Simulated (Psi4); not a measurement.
**CHF2 (difluoromethyl radical) at UB1LYP/aug-cc-pCVDZ (DKH3)**

What is the energy change on altering one bond length of CHF2 (difluoromethyl radical) at UB1LYP/aug-cc-pCVDZ (DKH3)? 

The results are computed with Psi4 1.11.

### Step 1. Starting point

CHF2: 4 atoms, total charge 0, spin state doublet. As SMILES, `F[CH]F`. The shape is that of a PBE0-D4/def2-TZVP optimisation.

Bond lengths: F1–C2 1.321 Å, C2–F3 1.321 Å, C2–H4 1.090 Å. Angles: F1–C2–F3 111.3°, F1–C2–H4 114.3°, F3–C2–H4 114.3°.

### Step 2. The charge distribution at UB1LYP/aug-cc-pCVDZ (DKH3)

input.dat

```
memory 1.6 GB

molecule {
  0 2
  F
  C 1 R2
  F 2 R3 1 A3
  H 2 R4 1 A4 3 D4

  R2 = 1.32063
  R3 = 1.320643
  A3 = 111.30168
  R4 = 1.090395
  A4 = 114.2555
  D4 = 131.24051
  symmetry c1
  no_reorient
  no_com
}

set globals {
  reference uks
  scf_type direct
  relativistic dkh
  dkh_order 3
}

E, wfn = energy("b1lyp/aug-cc-pCVDZ", return_wfn=True)
oeprop(wfn, "MAYER_INDICES", "DIPOLE", "LOWDIN_CHARGES")
print_variables()
```

The run is started by

```console
$ psi4 input.dat output.dat -n 1
```

output.dat, shortened:

```text
[...]
  Running in c1 symmetry.
[...]
  Nuclear repulsion =   70.538282798138980
[...]
  Multiplicity = 2
[...]
  Nalpha       = 13
  Nbeta        = 12
[...]
    Number of basis functions: 90
[...]
   @DF-UKS iter   1:  -238.41914999368990   -3.03826e-01   3.89562e-03 DIIS/ADIIS
[...]
   @UKS iter  10:  -238.46274322966070   -2.68541e-08   4.35096e-07 DIIS
[...]
   @S^2 Observed:                7.524383365E-01
[...]
    Orbital Energies [Eh]
    ---------------------
    Alpha Occupied:
       1A    -24.878830     2A    -24.878815     3A    -10.432427
       4A     -1.331998     5A     -1.274301     6A     -0.731244
       7A     -0.597935     8A     -0.597545     9A     -0.555856
      10A     -0.481677    11A     -0.453641    12A     -0.444510
      13A     -0.251556
    Alpha Virtual:
      14A      0.000145    15A      0.035424    16A      0.036960
      17A      0.052366    18A      0.109191    19A      0.154570
      20A      0.161446    21A      0.178909    22A      0.184313
      23A      0.189762    24A      0.191993    25A      0.212955
[...]
  @UKS Final Energy:  -238.46274322966070
   => Energetics <=
    Nuclear Repulsion Energy =             70.5382827981389795
    One-Electron Energy =                -470.0378113583067261
    Two-Electron Energy =                 181.2830124074267530
    DFT Exchange-Correlation Energy =     -20.2462270769197126
    Empirical Dispersion Energy =           0.0000000000000000
    VV10 Nonlocal Energy =                  0.0000000000000000
    Total Energy =                       -238.4627432296607026
[...]
 Multipole Moments:
 ------------------------------------------------------------------------------------
     Multipole            Electronic (a.u.)      Nuclear  (a.u.)        Total (a.u.)
 ------------------------------------------------------------------------------------
 L = 1.  Multiply by 2.5417464519 to convert [e a0] to [Debye]
 Dipole X            :         -0.4334187            0.7148180            0.2813994
 Dipole Y            :         -0.9744442            1.3523423            0.3778981
 Dipole Z            :         -0.6660536            0.9242589            0.2582053
 Magnitude           :                                                    0.5372733
[...]
```

Wall time 5.4 s (1 thread of Intel Xeon 6975P-C (Granite Rapids), shared host); peak memory 0.42 GiB.

Atomic charges (e):

```tsv
atom	Löwdin
F1	+0.071
C2	-0.086
F3	+0.071
H4	-0.057
```

### Step 3. The distorted shape

run.py

```python
import psi4

psi4.set_memory('1600 MB')
psi4.set_num_threads(1)
psi4.core.set_output_file('psi4.out', False)

mol = psi4.geometry("""
0 2
F     -2.81075974    -0.08608458    -0.02775252
C     -0.45464921    -0.46629748     0.70187074
F      0.29084775    -2.79103856     0.18408578
H      1.39178329     1.58491330    -0.13813898
units au
symmetry c1
no_reorient
no_com
""")

psi4.set_options({
    'reference': 'uks',
    'scf_type': 'direct',
    'relativistic': 'dkh',
    'dkh_order': 3,
})

e, wfn = psi4.energy("b1lyp/aug-cc-pCVDZ", return_wfn=True)
psi4.oeprop(wfn, "MAYER_INDICES", "DIPOLE", "LOWDIN_CHARGES")
print(f'b1lyp/aug-cc-pCVDZ energy: {e:.10f} Eh')
```

The run is started by

```console
$ python run.py
```

psi4.out:

```text
Relativistic analytic gradients are not implemented yet, re-routing to finite differences.

   => Loading Basis Set <=

    Name: AUG-CC-PCVDZ
    Role: ORBITAL
    Keyword: BASIS

         ---------------------------------------------------------
                                   SCF
                              UKS Reference
                        1 Threads,   1525 MiB Core
         ---------------------------------------------------------

  ==> Geometry <==

    Molecular point group: c1
    Full point group: C1

    Geometry (in Bohr), charge = 0, multiplicity = 2:

       Center              X                  Y                   Z               Mass
    ------------   -----------------  -----------------  -----------------  -----------------
         F           -2.810759740000    -0.086084580000    -0.027752520000    18.998403162730
         C           -0.454649210000    -0.466297480000     0.701870740000    12.000000000000
         F            0.290847750000    -2.791038560000     0.184085780000    18.998403162730
         H            1.391783290000     1.584913300000    -0.138138980000     1.007825032230

  Running in c1 symmetry.

  Rotational constants: A =      0.38917  B =      0.36140  C =      0.19373 [cm^-1]
  Rotational constants: A =  11666.92164  B =  10834.51052  C =   5807.90052 [MHz]
  Nuclear repulsion =   68.990182574141073

  Charge       = 0
  Multiplicity = 2
  Electrons    = 25
  Nalpha       = 13
  Nbeta        = 12

  ==> Algorithm <==

  SCF Algorithm Type is DIRECT.
  DIIS enabled.
  MOM disabled.
  Fractional occupation disabled.
  Guess Type is SAD.
  Energy threshold   = 1.00e-06
  Density threshold  = 1.00e-06
  Integral threshold = 1.00e-12

  ==> Primary Basis <==

  Basis Set: AUG-CC-PCVDZ
    Blend: AUG-CC-PCVDZ
    Number of shells: 38
    Number of basis functions: 90
    Number of Cartesian functions: 96
    Spherical Harmonics?: true
    Max angular momentum: 2

  ==> DFT Potential <==

   => LibXC <=

    Version 7.1.2

   => Composite Functional: B1LYP <=

    B1LYP Hyb-GGA Exchange-Correlation Functional

    Deriv               =              1
    GGA                 =           TRUE
    Meta                =          FALSE

    Exchange Hybrid     =           TRUE
    MP2 Hybrid          =          FALSE

   => Exchange Functionals <=

    0.7500         Becke 88

   => Exact (HF) Exchange <=

    0.2500               HF

   => Correlation Functionals <=

    1.0000   Lee, Yang & Parr

   => LibXC Density Thresholds  <==

    XC_HYB_GGA_XC_B1LYP:  1.00E-15

   => Molecular Quadrature <=

    Radial Scheme          =       TREUTLER
    Pruning Scheme         =           NONE
    Nuclear Scheme         =       TREUTLER

    Blocking Scheme        =         OCTREE
    BS radius alpha        =              1
    Pruning alpha          =              1
    Radial Points          =             75
    Spherical Points       =            302
    Total Points           =          88742
    Total Blocks           =            725
    Max Points             =            254
    Max Functions          =             86
    Weights Tolerance      =       1.00E-15

   => Loading Basis Set <=

    Name: (AUG-CC-PCVDZ AUX)
    Role: JKFIT
    Keyword: DF_BASIS_SCF

   => Loading Basis Set <=

    Name: (AUG-CC-PCVDZ AUX)
    Role: DECON
    Keyword: BASIS_RELATIVISTIC

  Starting with a DF guess...

  ==> Integral Setup <==

  DFHelper Memory: AOs need 0.017 GiB; user supplied 0.923 GiB.
  SCF_SUBTYPE=INCORE selected. In-core MEM_DF algorithm will be used.
  Using in-core AOs.

  ==> MemDFJK: Density-Fitted J/K Matrices <==

    J tasked:                   Yes
    K tasked:                   Yes
    wK tasked:                   No
    Memory [MiB]:               944
    Algorithm:                 Core
    Schwarz Cutoff:           1E-12
    Mask sparsity (%):       0.9877
    Fitting Condition:        1E-10

   => Auxiliary Basis Set <=

  Basis Set: (AUG-CC-PCVDZ AUX)
    Blend: DEF2-UNIVERSAL-JKFIT
    Number of shells: 81
    Number of basis functions: 247
    Number of Cartesian functions: 295
    Spherical Harmonics?: true
    Max angular momentum: 4

  Cached 100.0% of DFT collocation blocks in 0.195 [GiB].

    Computing 3-order Douglas-Kroll-Hess integrals.
    Adding Douglas-Kroll-Hess corrections to the potential integrals.
  Minimum eigenvalue in the overlap matrix is 2.5195108851E-03.
  Reciprocal condition number of the overlap matrix is 4.1078679778E-04.
    Using symmetric orthogonalization.

  ==> Pre-Iterations <==

  SCF Guess: Superposition of Atomic Densities via on-the-fly atomic UHF (no occupation information).

   -------------------------
    Irrep   Nso     Nmo
   -------------------------
     A         90      90
   -------------------------
    Total      90      90
   -------------------------

  ==> Iterations <==

                           Total Energy        Delta E     RMS |[F,P]|

   @DF-UKS iter SAD:  -238.01250139957375   -2.38013e+02   0.00000e+00
   @DF-UKS iter   1:  -238.36221078035194   -3.49709e-01   4.05710e-03 ADIIS/DIIS
   @DF-UKS iter   2:  -238.33595538304297    2.62554e-02   5.28623e-03 ADIIS/DIIS
   @DF-UKS iter   3:  -238.40886102536126   -7.29056e-02   5.43698e-04 ADIIS/DIIS
   @DF-UKS iter   4:  -238.40964094672904   -7.79921e-04   2.19522e-04 ADIIS/DIIS
   @DF-UKS iter   5:  -238.40986532959172   -2.24383e-04   5.77835e-05 DIIS
   @DF-UKS iter   6:  -238.40988791272679   -2.25831e-05   1.05355e-05 DIIS
   @DF-UKS iter   7:  -238.40989002495732   -2.11223e-06   4.83458e-06 DIIS
   @DF-UKS iter   8:  -238.40989064205436   -6.17097e-07   2.17783e-06 DIIS
   @DF-UKS iter   9:  -238.40989082850848   -1.86454e-07   6.06707e-07 DIIS

  DF guess converged.

  ==> DirectJK: Integral-Direct J/K Matrices <==

    J tasked:                  Yes
    K tasked:                  Yes
    wK tasked:                  No
    Integrals threads:           1
    Screening Type:           CSAM
    Screening Cutoff:        1E-12
    Incremental Fock:           No

   @UKS iter  10:  -238.40983355911473   -2.38410e+02   9.19526e-06 DIIS
   @UKS iter  11:  -238.40983363839621   -7.92815e-08   7.83458e-07 DIIS
  Energy and wave function converged.

  ==> Post-Iterations <==

   Electrons on quadrature grid:
      Nalpha   =   12.9999995398 ; deviation = -4.602e-07
      Nbeta    =   12.0000005761 ; deviation = 5.761e-07
      Ntotal   =   25.0000001160 ; deviation = 1.160e-07

   @Spin Contamination Metric:   4.875248836E-03
   @S^2 Expected:                7.500000000E-01
   @S^2 Observed:                7.548752488E-01
   @S   Expected:                5.000000000E-01
   @S   Observed:                5.000000000E-01

    Orbital Energies [Eh]
    ---------------------

    Alpha Occupied:

       1A    -24.893023     2A    -24.892952     3A    -10.466826
       4A     -1.343697     5A     -1.286121     6A     -0.721161
       7A     -0.609539     8A     -0.567574     9A     -0.563424
      10A     -0.490083    11A     -0.464563    12A     -0.411214
      13A     -0.254863

    Alpha Virtual:

      14A     -0.028083    15A      0.021724    16A      0.035886
      17A      0.049948    18A      0.067103    19A      0.118856
      20A      0.156950    21A      0.167058    22A      0.180562
      23A      0.184418    24A      0.190291    25A      0.209105
      26A      0.237573    27A      0.268544    28A      0.315420
      29A      0.329679    30A      0.334406    31A      0.366351
      32A      0.395677    33A      0.433664    34A      0.451530
      35A      0.510905    36A      0.541900    37A      0.590761
      38A      0.621176    39A      0.695292    40A      0.773902
      41A      0.853007    42A      1.072850    43A      1.153450
      44A      1.180673    45A      1.215579    46A      1.219809
      47A      1.231590    48A      1.239028    49A      1.336748
      50A      1.340830    51A      1.416000    52A      1.422641
      53A      1.448820    54A      1.491635    55A      1.497953
      56A      1.541841    57A      1.549186    58A      1.666829
      59A      1.673720    60A      1.798731    61A      1.881563
      62A      1.900479    63A      1.991334    64A      2.063235
      65A      2.177538    66A      2.250796    67A      2.799310
      68A      2.946746    69A      4.428509    70A      4.450307
      71A      4.461316    72A      4.483319    73A      4.503346
      74A      4.526562    75A      4.554852    76A      4.580147
      77A      4.607407    78A      4.742759    79A     18.786060
      80A     21.620822    81A     22.425017    82A     22.889458
      83A     41.526290    84A     41.625753    85A     47.261471
      86A     47.265558    87A     47.312256    88A     47.392870
      89A     47.519154    90A     47.586059

    Beta Occupied:

       1A    -24.889669     2A    -24.889599     3A    -10.452681
       4A     -1.335182     5A     -1.278679     6A     -0.703834
       7A     -0.601998     8A     -0.559774     9A     -0.532162
      10A     -0.472667    11A     -0.460993    12A     -0.387201

    Beta Virtual:

      13A     -0.083174    14A     -0.014120    15A      0.025759
      16A      0.036898    17A      0.061340    18A      0.076424
      19A      0.122720    20A      0.158639    21A      0.178164
      22A      0.183675    23A      0.186767    24A      0.198278
      25A      0.216765    26A      0.241847    27A      0.268460
      28A      0.323443    29A      0.339247    30A      0.341791
      31A      0.368950    32A      0.404792    33A      0.440660
      34A      0.462719    35A      0.515603    36A      0.549927
      37A      0.596391    38A      0.647531    39A      0.717729
      40A      0.775971    41A      0.863239    42A      1.080918
      43A      1.159336    44A      1.188548    45A      1.217135
      46A      1.224181    47A      1.241342    48A      1.248693
      49A      1.342711    50A      1.349812    51A      1.428364
      52A      1.428621    53A      1.466185    54A      1.504624
      55A      1.508658    56A      1.555968    57A      1.564591
      58A      1.676537    59A      1.702162    60A      1.815074
      61A      1.910208    62A      1.915708    63A      1.997409
      64A      2.077750    65A      2.200735    66A      2.260776
      67A      2.803095    68A      2.951889    69A      4.437071
      70A      4.455928    71A      4.468030    72A      4.488852
      73A      4.506770    74A      4.534640    75A      4.562882
      76A      4.583287    77A      4.611229    78A      4.746526
      79A     18.802703    80A     21.643096    81A     22.433860
      82A     22.896590    83A     41.530068    84A     41.629569
      85A     47.267654    86A     47.271746    87A     47.313981
      88A     47.394195    89A     47.521270    90A     47.587762

    Final Occupation by Irrep:
              A
    DOCC [    12 ]
    SOCC [     1 ]
    NA   [    13 ]
    NB   [    12 ]

  @UKS Final Energy:  -238.40983363839621

   => Energetics <=

    Nuclear Repulsion Energy =             68.9901825741410732
    One-Electron Energy =                -466.7846968661252163
    Two-Electron Energy =                 179.5379075617832427
    DFT Exchange-Correlation Energy =     -20.1532269081953501
    Empirical Dispersion Energy =           0.0000000000000000
    VV10 Nonlocal Energy =                  0.0000000000000000
    Total Energy =                       -238.4098336383962078

  UHF NO Occupations:
  HONO-2 :   11  A 1.9997368
  HONO-1 :   12  A 1.9980830
  HONO-0 :   13  A 1.0000000
  LUNO+0 :   14  A 0.0019170
  LUNO+1 :   15  A 0.0002632
  LUNO+2 :   16  A 0.0001121
  LUNO+3 :   17  A 0.0000856

Computation Completed

Properties will be evaluated at   0.000000,   0.000000,   0.000000 [a0]

Properties computed using the SCF density matrix

 Multipole Moments:

 ------------------------------------------------------------------------------------
     Multipole            Electronic (a.u.)      Nuclear  (a.u.)        Total (a.u.)
 ------------------------------------------------------------------------------------

 L = 1.  Multiply by 2.5417464519 to convert [e a0] to [Debye]
 Dipole X            :         24.2413713          -24.0153199            0.2260514
 Dipole Y            :         27.3625495          -27.1069798            0.2555697
 Dipole Z            :         -5.5250909            5.4800848           -0.0450061
 Magnitude           :                                                    0.3441520

 ------------------------------------------------------------------------------------

	total time  =          4 seconds =       0.07 minutes

Properties will be evaluated at   0.000000,   0.000000,   0.000000 [a0]
OEProp: No title given, name of density matrix used for the following properties is 'SCF alpha density'

 Multipole Moments:

 ------------------------------------------------------------------------------------
     Multipole            Electronic (a.u.)      Nuclear  (a.u.)        Total (a.u.)
 ------------------------------------------------------------------------------------

 L = 1.  Multiply by 2.5417464519 to convert [e a0] to [Debye]
 Dipole X            :         24.2413713          -24.0153199            0.2260514
 Dipole Y            :         27.3625495          -27.1069798            0.2555697
 Dipole Z            :         -5.5250909            5.4800848           -0.0450061
 Magnitude           :                                                    0.3441520

 ------------------------------------------------------------------------------------
  Lowdin Charges: (a.u.)
   Center  Symbol    Alpha    Beta     Spin     Total
       1     F     4.52944  4.42627  0.10317  0.04430
       2     C     3.41275  2.75782  0.65493 -0.17056
       3     F     4.52942  4.42625  0.10317  0.04434
       4     H     0.52840  0.38967  0.13873  0.08193

  Total alpha = 13.00000, Total beta = 12.00000, Total charge = -0.00000

  Mayer Bond Indices:

  Total Bond Index:
  Irrep: 1 Size: 4 x 4

                 1                   2                   3                   4

    1     0.00000000000000     0.85196446277019     0.02702902605908     0.01257204101158
    2     0.85196446277019     0.00000000000000     0.85200401094179     0.87663857172540
    3     0.02702902605908     0.85200401094179     0.00000000000000     0.01257474886023
    4     0.01257204101158     0.87663857172540     0.01257474886023     0.00000000000000

  Alpha Contribution:
  Irrep: 1 Size: 4 x 4

                 1                   2                   3                   4

    1     0.00000000000000     0.36858674630135     0.01242938468461     0.00687568868242
    2     0.36858674630135     0.00000000000000     0.36860113477296     0.45643932934068
    3     0.01242938468461     0.36860113477296     0.00000000000000     0.00687730440227
    4     0.00687568868242     0.45643932934068     0.00687730440227     0.00000000000000

  Beta Contribution:
  Irrep: 1 Size: 4 x 4

                 1                   2                   3                   4

    1     0.00000000000000     0.48337771646884     0.01459964137447     0.00569635232916
    2     0.48337771646884     0.00000000000000     0.48340287616883     0.42019924238472
    3     0.01459964137447     0.48340287616883     0.00000000000000     0.00569744445796
    4     0.00569635232916     0.42019924238472     0.00569744445796     0.00000000000000

  Atomic Valences:

 #  #
 Irrep: 1
      1:    0.891565529840849
      2:    2.580607045437382
      3:    0.891607785861095
      4:    0.901785361597210
```

The script printed:

```text
b1lyp/aug-cc-pCVDZ energy: -238.4098336384 Eh
```

It took 5.4 s on 1 thread of Intel Xeon 6975P-C (Granite Rapids), shared host; peak memory 0.43 GiB.

Atomic charges (e):

```tsv
atom	Löwdin
F1	+0.044
C2	-0.171
F3	+0.044
H4	+0.082
```

### Step 4. Results

At UB1LYP/aug-cc-pCVDZ (DKH3):

| quantity | value |
| --- | --- |
| first shape: total energy | -238.46274 Eh |
| first shape: dipole moment | 1.37 D |
| first shape: HOMO energy (highest over α and β) | -6.85 eV |
| first shape: LUMO energy (lowest over α and β) | -1.83 eV |
| first shape: ⟨S²⟩ | 0.752 |
| distorted shape: total energy | -238.40983 Eh |
| distorted shape: dipole moment | 0.87 D |
| distorted shape: HOMO energy (highest over α and β) | -6.94 eV |
| distorted shape: LUMO energy (lowest over α and β) | -2.26 eV |
| distorted shape: ⟨S²⟩ | 0.755 |
| energy change with the C2–H4 bond stretched from 1.090 to 1.527 Å | 1.440 eV |

In words: With the C2–H4 bond stretched from 1.090 to 1.527 Å the energy rises by 1.44 eV (33 kcal/mol). The first shape isn't relaxed at this level, so the change isn't measured from a minimum.
